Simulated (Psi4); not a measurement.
# C2H2F2 (SMILES F/C=C\F) at revM06-L/cc-pVTZ-F12 (density fitting)

Aim: the energy change on altering one bond length of C2H2F2 at revM06-L/cc-pVTZ-F12 (density fitting), from 2 runs. 

The results are computed with Psi4 1.11.

## Step 1: The system as given

The species is C2H2F2 (6 atoms), meant as a singlet with charge 0. SMILES: `F/C=C\F`. The shape is that of a GFN2-xTB optimisation.

Bond lengths: F1–C2 1.335 Å, C2–C3 1.321 Å, C3–F4 1.335 Å, C2–H5 1.079 Å, C3–H6 1.078 Å. Angles: F1–C2–C3 123.7°, C2–C3–F4 123.7°, F1–C2–H5 113.2°, C3–C2–H5 123.0°, C2–C3–H6 123.2°, F4–C3–H6 113.1°.

## Step 2: A single-point energy at revM06-L/cc-pVTZ-F12 (density fitting)

Contents of job.json:

```json
{
 "schema_name": "qcschema_input",
 "schema_version": 1,
 "molecule": {
  "schema_name": "qcschema_molecule",
  "schema_version": 2,
  "symbols": ["F", "C", "C", "F", "H", "H"],
  "geometry": [0.36350772, -1.58049134, -2.87397108, 0.76573592, 0.05155173, -0.99344792, -0.61867744, 0.14439397, 1.08169813, -2.57488413, -1.38533932, 1.52876954, 2.34259899, 1.298582, -1.3337309, -0.27829997, 1.47130297, 2.59068224],
  "molecular_charge": 0,
  "molecular_multiplicity": 1
 },
 "driver": "energy",
 "model": {
  "method": "revm06-l",
  "basis": "cc-pVTZ-F12"
 },
 "keywords": {
  "scf_type": "df"
 }
}
```

Launch:

```sh
psi4 --qcschema job.json -n 1 --memory 1600MB
```

stdout, cut to the lines that bear on the results:

```text
[...]
  Running in c1 symmetry.
[...]
  Nuclear repulsion =  113.607617739360023
[...]
  Multiplicity = 1
[...]
  Nalpha       = 16
  Nbeta        = 16
[...]
    Number of basis functions: 248
[...]
   @DF-RKS iter   1:  -276.94112898449026   -3.55710e-01   2.33466e-03 ADIIS/DIIS
[...]
   @DF-RKS iter   9:  -277.08986825231511   -5.30945e-08   2.12340e-07 DIIS
[...]
    Orbital Energies [Eh]
    ---------------------
    Doubly Occupied:
       1A    -24.627002     2A    -24.626737     3A    -10.216503
       4A    -10.215644     5A     -1.250370     6A     -1.239186
       7A     -0.773465     8A     -0.606716     9A     -0.532316
      10A     -0.520323    11A     -0.461722    12A     -0.455429
      13A     -0.422935    14A     -0.377180    15A     -0.346649
      16A     -0.244366
[...]
  @DF-RKS Final Energy:  -277.08986825231511
   => Energetics <=
    Nuclear Repulsion Energy =            113.6076177393600233
    One-Electron Energy =                -607.6814002085919810
    Two-Electron Energy =                 249.4473734904491380
    DFT Exchange-Correlation Energy =     -32.4634592735322869
    Empirical Dispersion Energy =           0.0000000000000000
    VV10 Nonlocal Energy =                  0.0000000000000000
    Total Energy =                       -277.0898682523151138
[...]
 Multipole Moments:
 ------------------------------------------------------------------------------------
     Multipole            Electronic (a.u.)      Nuclear  (a.u.)        Total (a.u.)
 ------------------------------------------------------------------------------------
 L = 1.  Multiply by 2.5417464519 to convert [e a0] to [Debye]
 Dipole X            :         -1.6677877            2.1242819            0.4564942
 Dipole Y            :         -2.2380105            2.8496707            0.6116602
 Dipole Z            :         -1.0161756            1.2928243            0.2766486
 Magnitude           :                                                    0.8118187
[...]
```

The result, in JSON:

```text
{
 "driver": "energy",
 "model": {
  "method": "revm06-l",
  "basis": "cc-pVTZ-F12"
 },
 "success": true,
 "return_result": -277.0898682523151,
 "properties": {
  "calcinfo_nbasis": 248,
  "calcinfo_nmo": 248,
  "calcinfo_nalpha": 16,
  "calcinfo_nbeta": 16,
  "calcinfo_natom": 6,
  "nuclear_repulsion_energy": 113.60761773936002,
  "return_energy": -277.0898682523151,
  "scf_one_electron_energy": -607.681400208592,
  "scf_two_electron_energy": 249.44737349044914,
  "scf_xc_energy": -32.46345927353229,
  "scf_dipole_moment": [0.4564942266699128, 0.6116602100362591, 0.27664864719071636],
  "scf_total_energy": -277.0898682523151,
  "scf_iterations": 9
 }
}
```

Run time: 57 s. Hardware: 1 thread of Intel Xeon Platinum 8175M at 2.50GHz (Skylake/Cascade Lake), shared host; peak memory 1.1 GiB.

## Step 3: The distorted shape at the same level

Contents of job.inp:

```
memory 1600 MB

molecule m {
  F     -1.059274    -1.826190    -1.250741
  C     -0.846424    -0.962550    -0.255611
  C     -1.579024    -0.913420     0.842509
  F     -2.614204    -1.722920     1.079089
  H      1.239650     0.687180    -0.705780
  H     -1.398904    -0.211250     1.641029
  units angstrom
}

set {
  basis cc-pVTZ-F12
  scf_type df
}

energy_value, wavefunction = energy('revm06-l', return_wfn=True)
```

Launch:

```sh
psi4 job.inp job.out -n 1
```

job.out, cut to the lines that bear on the results:

```text
[...]
  Running in c1 symmetry.
[...]
  Nuclear repulsion =  109.724546786043774
[...]
  Multiplicity = 1
[...]
  Nalpha       = 16
  Nbeta        = 16
[...]
    Number of basis functions: 248
[...]
   @DF-RKS iter   1:  -276.41430191796945   -4.89388e-02   3.02004e-03 ADIIS/DIIS
[...]
   @DF-RKS iter  12:  -276.87247150670242   -4.64840e-08   1.69309e-07 DIIS
[...]
    Orbital Energies [Eh]
    ---------------------
    Doubly Occupied:
       1A    -24.676207     2A    -24.644465     3A    -10.273335
       4A    -10.236784     5A     -1.283905     6A     -1.259604
       7A     -0.785872     8A     -0.616831     9A     -0.548607
      10A     -0.521073    11A     -0.480696    12A     -0.453431
      13A     -0.445713    14A     -0.378524    15A     -0.275656
      16A     -0.259769
[...]
  @DF-RKS Final Energy:  -276.87247150670242
   => Energetics <=
    Nuclear Repulsion Energy =            109.7245467860437742
    One-Electron Energy =                -599.2086697391582675
    Two-Electron Energy =                 244.8177849702933315
    DFT Exchange-Correlation Energy =     -32.2061335238812774
    Empirical Dispersion Energy =           0.0000000000000000
    VV10 Nonlocal Energy =                  0.0000000000000000
    Total Energy =                       -276.8724715067024249
[...]
 Multipole Moments:
 ------------------------------------------------------------------------------------
     Multipole            Electronic (a.u.)      Nuclear  (a.u.)        Total (a.u.)
 ------------------------------------------------------------------------------------
 L = 1.  Multiply by 2.5417464519 to convert [e a0] to [Debye]
 Dipole X            :         -3.2609923            3.2978825            0.0368903
 Dipole Y            :         -3.5498184            3.7777896            0.2279711
 Dipole Z            :         -0.7501872            1.0395647            0.2893775
 Magnitude           :                                                    0.3702311
[...]
```

Run time: 63 s. Hardware: 1 thread of Intel Xeon Platinum 8175M at 2.50GHz (Skylake/Cascade Lake), shared host; peak memory 1.3 GiB.

## Step 4: Summary of results

Level: revM06-L/cc-pVTZ-F12 (density fitting).

| quantity | value |
| --- | --- |
| first shape: total energy | -277.08987 Eh |
| first shape: dipole moment | 2.06 D |
| first shape: HOMO energy | -6.65 eV |
| first shape: LUMO energy | -0.01 eV |
| first shape: HOMO–LUMO gap | 6.64 eV |
| distorted shape: total energy | -276.87247 Eh |
| distorted shape: dipole moment | 0.94 D |
| distorted shape: HOMO energy | -7.07 eV |
| distorted shape: LUMO energy | -5.50 eV |
| distorted shape: HOMO–LUMO gap | 1.57 eV |
| energy change with the C2–H5 bond stretched from 1.079 to 2.697 Å | 5.916 eV |

What this shows: One bond (distorted shape) is far stretched, which a spin-restricted single reference describes badly; a broken-symmetry solution may lie lower. With the C2–H5 bond stretched from 1.079 to 2.697 Å the energy rises by 5.92 eV (571 kJ/mol). The first shape isn't relaxed at this level, so the change isn't measured from a minimum. A restricted reference can't describe the breaking bond well at this length.
